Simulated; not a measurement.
# Surface energy of the (101) face (lowest termination tried) of rutile MgF2 at several levels of theory

No measured value is used here.

Question: Put these levels in order of the surface energy of the (101) face (lowest termination tried) that they give for rutile MgF2, smallest first: PBE, PBEsol, r²SCAN.

Answer: PBE (0.70 J/m²), PBEsol (0.78 J/m²), r²SCAN (0.90 J/m²)

Computed faces are unreconstructed. Each level is taken at its own relaxed cell. The program's density-functional and Hartree–Fock values are scalar-relativistic unless marked +SOC, with PAW data made under PBE.
